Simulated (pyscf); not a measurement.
Structures and frequencies: ωB97X-D3(BJ)/def2-SVP in PySCF.

Task: Estimate the classical barrier height and the reaction energy of O=V(F)(F)–F (SMILES [O]=[V]([F])([F])[F]) + H₂ (SMILES [H][H]) -> HO–VH(F)(F)–F (SMILES [OH][VH]([F])([F])[F]) at PBE0-D3(BJ)/def2-TZVP. The step runs on the singlet surface, breaks H–H and forms H–O, H–V; take the separated reactants as zero.

Result: ΔE‡ = 43.5 kcal/mol, ΔE = +21.4 kcal/mol. ωB97M-D3(BJ)/def2-TZVP gives 47.2 kcal/mol and +21.9 kcal/mol. Zero-point energy shifts the barrier by +2.8 kcal/mol. It is an addition across a multiple bond or ene-type step, with an imaginary mode of 1427i cm⁻¹. On the product side the descent ends in a point that may be a rotor saddle (no frequency run), 4.1 kcal/mol over the lowest minimum found and 20.6 kcal/mol under the saddle at ωB97X-D3(BJ)/def2-TZVP. At the saddle the hydrogen that goes to O also has a short contact with V, which neither side keeps; the H–V bond of the product is to the other hydrogen. The same reactants have a lower exit, to O=VH(F)–F + HF (barrier +37.2 kcal/mol at ωB97M-D3(BJ)/def2-TZVP, against +47.2 kcal/mol here). This is the saddle that the search found; another between the same sides may lie lower.
